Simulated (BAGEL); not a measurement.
# BH2O (SMILES B[O]): a chain of runs

Aim: a series of 22 runs (NEVPT2(11,10)/cc-pVDZ, UHF/cc-pVDZ, CASPT2(11,10)/cc-pVDZ) of BH2O. 

The results are computed with BAGEL 1.2.2.

4 further runs of the same task are left out: 4 set aside as unsound or not needed.

## (1) The system as given

BH2O: 4 atoms, total charge 0, spin state doublet. SMILES: `B[O]`. One bond was lengthened or shortened from a relaxed shape.

Bond lengths: B1–O2 1.089 Å, B1–H3 1.211 Å, B1–H4 1.211 Å. Angles: O2–B1–H3 119.9°, O2–B1–H4 119.9°, H3–B1–H4 120.2°.

## (2) The energy at NEVPT2(11,10)/cc-pVDZ (density fitting with svp-jkfit) (run 1)

Input file job.json:

```json
{ "bagel" : [

{
  "title" : "molecule",
  "basis" : "cc-pvdz.json",
  "df_basis" : "svp-jkfit",
  "geometry" : [
    { "atom" : "B", "xyz" : [     0.28880117,    -0.11312656,     0.16757713 ] },
    { "atom" : "O", "xyz" : [     1.93753620,    -0.64401866,     1.27915561 ] },
    { "atom" : "H", "xyz" : [    -1.69824585,    -1.20425443,     0.48259448 ] },
    { "atom" : "H", "xyz" : [     0.44942790,     1.56646201,    -1.37916370 ] }
  ]
},

{
  "title" : "hf",
  "charge" : 1
},

{
  "title" : "casscf",
  "nstate" : 1,
  "nact" : 10,
  "nclosed" : 2,
  "nspin" : 1,
  "maxiter" : 200,
  "natocc" : true
},

{
  "title" : "nevpt2",
  "nstate" : 1,
  "nact" : 10,
  "nclosed" : 2,
  "nspin" : 1,
  "maxiter" : 200,
  "natocc" : true,
  "ncore" : 2
},

{
  "title" : "print",
  "file" : "orbitals.molden",
  "orbitals" : true
}

]}
```

The basis set cc-pVDZ is read from a file made from the Basis Set Exchange's data (not shown).

Launch:

```console
$ BAGEL_NUM_THREADS=1 BAGEL job.json > job.out
```

Output:

```text
* using 1 threads per process

  ===============================================================
  ===============================================================

  *** Geometry ***

  { "atom" : "B", "xyz" : [      0.288801,     -0.113127,      0.167577 ] },
  { "atom" : "O", "xyz" : [      1.937536,     -0.644019,      1.279156 ] },
  { "atom" : "H", "xyz" : [     -1.698246,     -1.204254,      0.482594 ] },
  { "atom" : "H", "xyz" : [      0.449428,      1.566462,     -1.379164 ] },

  Number of auxiliary basis functions:      188

  Since a DF basis is specified, we compute 2- and 3-index integrals:
    o Being stored without compression. Storage requirement is 0.002 GB

  Number of basis functions:       38
  Number of electrons      :       15

    * METHOD: MOLECULE                             0.02

  *** RHF ***

  === Nuclear Repulsion ===
    28.3072435024

      * DIIS with orbital gradients will be used.

  === RHF iteration (cc-pvdz.json) ===
      0        -99.94237896          0.04300116           0.00
      1        -99.97887180          0.04678913           0.00
      2       -100.19114063          0.00466908           0.00
      3       -100.19731703          0.00225973           0.00
      4       -100.19902849          0.00072532           0.00
      5       -100.19918400          0.00008004           0.00
      6       -100.19918586          0.00001785           0.00
      7       -100.19918592          0.00000289           0.00
      8       -100.19918592          0.00000053           0.00
      9       -100.19918592          0.00000015           0.00
     10       -100.19918592          0.00000004           0.00
     11       -100.19918592          0.00000001           0.00
    * SCF iteration converged.

    * Permanent dipole moment:
           (    1.114055,    -0.358931,     0.751294) a.u.

    * METHOD: HF                                   0.06

  ---------------------------
      CASSCF calculation
  ---------------------------

    * nstate   :      1
    * nclosed  :      2
    * nact     :     10
    * nvirt    :     26
  === CASSCF iteration (cc-pvdz.json) ===

    * Using the second-order algorithm

      0  0      -100.63629286     2.17e-02      0.74

      1  0      -100.68095424     3.77e-03      0.95

      2  0      -100.71284535     3.06e-03      0.90

      3  0      -100.73010382     1.97e-03      0.96

      4  0      -100.73611086     1.39e-03      0.96

      5  0      -100.73801037     8.84e-04      0.96

      6  0      -100.73855711     4.99e-04      0.95

      7  0      -100.73871288     2.73e-04      0.95

      8  0      -100.73875976     1.52e-04      0.95

      9  0      -100.73877465     8.67e-05      0.95

     10  0      -100.73877959     5.08e-05      0.96

     11  0      -100.73878127     3.03e-05      0.95

     12  0      -100.73878185     1.82e-05      0.95

     13  0      -100.73878206     1.11e-05      0.96

     14  0      -100.73878213     6.74e-06      0.96

     15  0      -100.73878216     4.11e-06      0.96

     16  0      -100.73878217     2.51e-06      0.96

     17  0      -100.73878217     1.53e-06      0.96

     18  0      -100.73878217     9.34e-07      0.96

     19  0      -100.73878218     5.70e-07      0.95

     20  0      -100.73878218     3.47e-07      0.96

     21  0      -100.73878218     2.11e-07      0.96

     22  0      -100.73878218     1.29e-07      0.95

     23  0      -100.73878218     7.82e-08      0.95

     24  0      -100.73878218     4.76e-08      0.95

     25  0      -100.73878218     2.89e-08      0.96

     26  0      -100.73878218     1.76e-08      0.96

     27  0      -100.73878218     1.07e-08      0.95

     28  0      -100.73878218     6.50e-09      0.95

    * Second-order optimization converged. *

     guess   0:   closed 11111.....           open .....1....

  === FCI iteration ===

      0  0      -100.61379998     2.40e-03      0.05
      1  0      -100.72455149     8.75e-04      0.05
      2  0      -100.73758223     2.63e-04      0.05
      3  0      -100.73862218     9.19e-05      0.05
      4  0      -100.73874477     3.41e-05      0.05
      5  0      -100.73877422     1.92e-05      0.05
      6  0      -100.73878109     8.25e-06      0.05
      7  0      -100.73878207     2.69e-06      0.05
      8  0      -100.73878217     8.37e-07      0.05
      9  0      -100.73878217     2.98e-07      0.05
     10  0      -100.73878218     9.62e-08      0.05
     11  0      -100.73878218     3.03e-08      0.05
     12  0      -100.73878218     9.23e-09      0.05
     13  0      -100.73878218     2.86e-09      0.05
     14  0      -100.73878218     9.58e-10      0.05
     15  0      -100.73878218     3.36e-10      0.05
     16  0      -100.73878218     1.30e-10      0.05
     17  0 *    -100.73878218     5.49e-11      0.05

     * ci vector, state   0, <S^2> = 0.7500
       22222a....    -0.9685037081
       2222.a2...    -0.0858908031
       222a2b..a.    -0.0757614747
       22a22b.a..     0.0697070826
       222ab2a...    -0.0639873217
       22.22a.2..    -0.0560084437
       222aa2b...    -0.0536105514

    * METHOD: CASSCF                              28.36

    * freezing 2 orbitals

  === DF-NEVPT2 calculation ===

    * 3-index integral transformation done
    * assembly done

      NEVPT2 correlation energy:   -0.1399268834      0.05

          (+0)      0.0000000000
          (+0)'     0.0000000000
          (+1)      0.0000000000
          (+1)'     0.0000000000
          (+2)      0.0000000000
          (-1)      0.0000000000
          (-1)'    -0.0649213446
          (-2)     -0.0750055388

      NEVPT2 total energy:       -100.8787090590

    * METHOD: NEVPT2                             155.34

    * METHOD: PRINT                                0.00

  ===============================================================
```

Run time: 3.1 min. Hardware: 1 thread of Arm Neoverse V2, shared host; peak memory 4.6 GiB.

## (3) Bond 2-1 at 1.281 A: a single-point energy at UHF/cc-pVDZ (density fitting with svp-jkfit) (run 2)

Input file calc.json:

```json
{ "bagel" : [

{
  "title" : "molecule",
  "basis" : "cc-pvdz.json",
  "df_basis" : "svp-jkfit",
  "geometry" : [
    { "atom" : "B", "xyz" : [    -0.00200878,    -0.01948686,    -0.02848762 ] },
    { "atom" : "O", "xyz" : [     1.93753620,    -0.64401866,     1.27915561 ] },
    { "atom" : "H", "xyz" : [    -1.98905580,    -1.11061472,     0.28652972 ] },
    { "atom" : "H", "xyz" : [     0.15861794,     1.66010172,    -1.57522845 ] }
  ]
},

{ "title" : "uhf", "nopen" : 1 },

{ "title" : "print", "file" : "orbitals.molden", "orbitals" : "true" }

]}
```

The basis set cc-pVDZ is read from a file made from the Basis Set Exchange's data (not shown).

Launch:

```console
$ BAGEL_NUM_THREADS=1 BAGEL calc.json > calc.out
```

Output:

```text
* using 1 threads per process

  ===============================================================
  ===============================================================

  *** Geometry ***

  { "atom" : "B", "xyz" : [     -0.002009,     -0.019487,     -0.028488 ] },
  { "atom" : "O", "xyz" : [      1.937536,     -0.644019,      1.279156 ] },
  { "atom" : "H", "xyz" : [     -1.989056,     -1.110615,      0.286530 ] },
  { "atom" : "H", "xyz" : [      0.158618,      1.660102,     -1.575228 ] },

  Number of auxiliary basis functions:      188

  Since a DF basis is specified, we compute 2- and 3-index integrals:
    o Being stored without compression. Storage requirement is 0.002 GB

  Number of basis functions:       38
  Number of electrons      :       15

    * METHOD: MOLECULE                             0.02

  *** Open-shell HF ***

  === Nuclear Repulsion ===
    25.0668556368

      * DIIS with orbital gradients will be used.

  === UHF iteration (cc-pvdz.json) ===
      0       -100.40191799          0.07377594           0.00
      1       -100.44572504          0.08325753           0.00
      2       -100.51021561          0.06355785           0.00
      3       -100.68228250          0.01013049           0.00
      4       -100.69784471          0.00624304           0.00
      5       -100.70636238          0.00218318           0.00
      6       -100.70687785          0.00048289           0.00
      7       -100.70701298          0.00013292           0.00
      8       -100.70703551          0.00004975           0.00
      9       -100.70704572          0.00003106           0.00
     10       -100.70704699          0.00000340           0.00
     11       -100.70704705          0.00000146           0.00
     12       -100.70704707          0.00000069           0.00
     13       -100.70704708          0.00000050           0.00
     14       -100.70704708          0.00000014           0.00
     15       -100.70704708          0.00000006           0.00
     16       -100.70704708          0.00000002           0.00
     17       -100.70704708          0.00000001           0.00
    * SCF iteration converged.

    * S^2 (UHF) is 0.7675

    * Permanent dipole moment:
           (    0.283252,    -0.091123,     0.190888) a.u.

    * METHOD: UHF                                  0.11

    * METHOD: PRINT                                0.00

  ===============================================================
```

Run time: 0.3 s. Hardware: 1 thread of Arm Neoverse V2, shared host.

Runs 3 to 11 aren't shown in full; the table further down has their settings and results.

## (4) Bond 2-1 at 2.050 A: a single-point energy at CASPT2(11,10)/cc-pVDZ (density fitting with svp-jkfit) (run 12)

Input file input.json:

```json
{ "bagel": [

{
  "title": "molecule",
  "basis": "cc-pvdz.json",
  "df_basis": "svp-jkfit",
  "angstrom": false,
  "geometry": [
    { "atom": "B", "xyz": [    -1.16585708,     0.35527229,    -0.81315482 ] },
    { "atom": "O", "xyz": [     1.93753620,    -0.64401866,     1.27915561 ] },
    { "atom": "H", "xyz": [    -3.15290410,    -0.73585557,    -0.49813748 ] },
    { "atom": "H", "xyz": [    -1.00523036,     2.03486087,    -2.35989565 ] }
  ]
},

{ "title": "hf", "charge": 1 },

{ "title": "casscf", "nstate": 1, "nact": 10, "nclosed": 2, "nspin": 1, "maxiter": 200, "natocc": true },

{ "title": "print", "file": "orbitals.molden", "orbitals": true },

{ "title": "smith", "method": "caspt2", "ms": true, "xms": true, "sssr": true, "shift": 0.2, "shift_imag": true, "ncore": 2 }

]}
```

The basis set cc-pVDZ is read from a file made from the Basis Set Exchange's data (not shown).

Launch:

```console
$ BAGEL_NUM_THREADS=1 BAGEL input.json > input.out
```

Output:

```text
* using 1 threads per process

  ===============================================================
  ===============================================================

  *** Geometry ***

  { "atom" : "B", "xyz" : [     -1.165857,      0.355272,     -0.813155 ] },
  { "atom" : "O", "xyz" : [      1.937536,     -0.644019,      1.279156 ] },
  { "atom" : "H", "xyz" : [     -3.152904,     -0.735856,     -0.498137 ] },
  { "atom" : "H", "xyz" : [     -1.005230,      2.034861,     -2.359896 ] },

  Number of auxiliary basis functions:      188

  Since a DF basis is specified, we compute 2- and 3-index integrals:
    o Being stored without compression. Storage requirement is 0.002 GB

  Number of basis functions:       38
  Number of electrons      :       15

    * METHOD: MOLECULE                             0.02

  *** RHF ***

  === Nuclear Repulsion ===
    17.9134773779

      * DIIS with orbital gradients will be used.

  === RHF iteration (cc-pvdz.json) ===
      0        -99.27617241          0.06960936           0.00
      1        -95.76491122          0.14117205           0.00
      2        -99.92560251          0.03013838           0.00
      3       -100.09228796          0.01232813           0.00
      4       -100.13509461          0.00283532           0.00
      5       -100.13670119          0.00102834           0.00
      6       -100.13692190          0.00020048           0.00
      7       -100.13692880          0.00004592           0.00
      8       -100.13692921          0.00000916           0.00
      9       -100.13692923          0.00000210           0.00
     10       -100.13692923          0.00000043           0.00
     11       -100.13692924          0.00000029           0.00
     12       -100.13692924          0.00000025           0.00
     13       -100.13692924          0.00000020           0.00
     14       -100.13692924          0.00000006           0.00
     15       -100.13692924          0.00000001           0.00
     16       -100.13692924          0.00000000           0.00
    * SCF iteration converged.

    * Permanent dipole moment:
           (    0.836085,    -0.269185,     0.563655) a.u.

    * METHOD: HF                                   0.07

  ---------------------------
      CASSCF calculation
  ---------------------------

    * nstate   :      1
    * nclosed  :      2
    * nact     :     10
    * nvirt    :     26
  === CASSCF iteration (cc-pvdz.json) ===

    * Using the second-order algorithm

      0  0      -100.58249291     2.76e-02      1.04

      1  0      -100.63161088     3.26e-03      1.06

      2  0      -100.65569369     7.07e-03      1.16

      3  0      -100.66356751     1.15e-03      1.10

      4  0      -100.66676771     1.11e-03      1.10

      5  0      -100.66880985     1.18e-03      1.06

      6  0      -100.66984870     9.51e-04      1.11

      7  0      -100.67024064     6.83e-04      1.01

      8  0      -100.67037521     4.77e-04      1.01

      9  0      -100.67042452     3.33e-04      1.01

     10  0      -100.67044473     2.34e-04      1.00

     11  0      -100.67045382     1.65e-04      1.01

     12  0      -100.67045812     1.16e-04      1.01

     13  0      -100.67046022     8.22e-05      1.00

     14  0      -100.67046126     5.79e-05      1.01

     15  0      -100.67046177     4.08e-05      1.01

     16  0      -100.67046202     2.88e-05      1.01

     17  0      -100.67046215     2.02e-05      1.01

     18  0      -100.67046221     1.42e-05      1.01

     19  0      -100.67046224     1.00e-05      1.01

     20  0      -100.67046226     7.04e-06      1.01

     21  0      -100.67046227     4.95e-06      1.02

     22  0      -100.67046227     3.48e-06      1.01

     23  0      -100.67046227     2.45e-06      1.01

     24  0      -100.67046227     1.72e-06      1.01

     25  0      -100.67046227     1.21e-06      1.01

     26  0      -100.67046227     8.50e-07      1.01

     27  0      -100.67046227     5.98e-07      1.02

     28  0      -100.67046227     4.20e-07      1.00

     29  0      -100.67046227     2.95e-07      1.01

     30  0      -100.67046227     2.08e-07      1.01

     31  0      -100.67046227     1.46e-07      1.01

     32  0      -100.67046227     1.03e-07      1.01

     33  0      -100.67046227     7.21e-08      1.01

     34  0      -100.67046227     5.07e-08      1.01

     35  0      -100.67046227     3.56e-08      1.01

     36  0      -100.67046227     2.50e-08      1.00

     37  0      -100.67046227     1.76e-08      1.01

     38  0      -100.67046227     1.24e-08      1.02

     39  0      -100.67046227     8.67e-09      1.01

    * Second-order optimization converged. *

     guess   0:   closed 11111.....           open .....1....

  === FCI iteration ===

      0  0      -100.55964787     1.82e-03      0.05
      1  0      -100.65579071     7.52e-04      0.05
      2  0      -100.66836720     2.76e-04      0.05
      3  0      -100.67027589     8.29e-05      0.05
      4  0      -100.67044212     2.65e-05      0.05
      5  0      -100.67045911     1.12e-05      0.05
      6  0      -100.67046173     4.67e-06      0.05
      7  0      -100.67046220     1.79e-06      0.05
      8  0      -100.67046226     7.25e-07      0.05
      9  0      -100.67046227     2.77e-07      0.05
     10  0      -100.67046227     1.22e-07      0.05
     11  0      -100.67046227     4.74e-08      0.05
     12  0      -100.67046227     1.52e-08      0.05
     13  0      -100.67046227     4.25e-09      0.05
     14  0      -100.67046227     1.35e-09      0.05
     15  0      -100.67046227     4.82e-10      0.05
     16  0      -100.67046227     1.51e-10      0.05
     17  0 *    -100.67046227     4.95e-11      0.05

     * ci vector, state   0, <S^2> = 0.7500
       22222a....     0.9595537278
       2222.a2...     0.1713618871
       2222aba...    -0.0730224635
       222.2a.2..     0.0695334318
       222abaab..    -0.0641273316
       222baaba..    -0.0628720303
       22.22a..2.     0.0581522609

    * METHOD: CASSCF                              41.96

    * METHOD: PRINT                                0.00

  === SMITH program ===

    * freezing 2 orbitals

    * Approximate memory requirement for SMITH calulation per MPI process:
      o Storage requirement for T-amplitude, lambda, and residual is 0.00 GB
      o Storage requirement for MO integrals is 0.00 GB
    * Calculating and saving rdm4f

    * Zeroth order energy : state  0       -6.8345321777

    * CASPT2 iteration is performed using orthogonal basis

      -------------------------------------------  CASPT2 iteration  ---------------------------------------------------
       #      aibj      arbs      arbi      airj      risj      airs      arst      rist         Etot      error   time
      ------------------------------------------------------------------------------------------------------------------

       0   0.00000  -0.08106   0.00000   0.00000   0.00000   0.00000  -0.06908   0.00000   -0.1501392  0.0043159   0.28
       1   0.00000  -0.08169   0.00000   0.00000   0.00000   0.00000  -0.07039   0.00000   -0.1520817  0.0007949   0.26
       2   0.00000  -0.08167   0.00000   0.00000   0.00000   0.00000  -0.07050   0.00000   -0.1521641  0.0001505   0.26
       3   0.00000  -0.08166   0.00000   0.00000   0.00000   0.00000  -0.07050   0.00000   -0.1521669  0.0000319   0.26
       4   0.00000  -0.08166   0.00000   0.00000   0.00000   0.00000  -0.07051   0.00000   -0.1521671  0.0000063   0.26
       5   0.00000  -0.08166   0.00000   0.00000   0.00000   0.00000  -0.07051   0.00000   -0.1521671  0.0000011   0.26
       6   0.00000  -0.08166   0.00000   0.00000   0.00000   0.00000  -0.07051   0.00000   -0.1521671  0.0000002   0.26

      ------------------------------------------------------------------------------------------------------------------

    * CASPT2 energy : state  0     -100.8232417282
        w/o shift correction       -100.8226293543
        reference weight              0.9581118298

    * METHOD: SMITH                               15.74

  ===============================================================
```

It took 58 s on 1 thread of Arm Neoverse V2, shared host; peak memory 6.1 GiB.

Runs 13 to 21 aren't shown in full; the table further down has their settings and results.

(Part 1 of 2 ends here.)
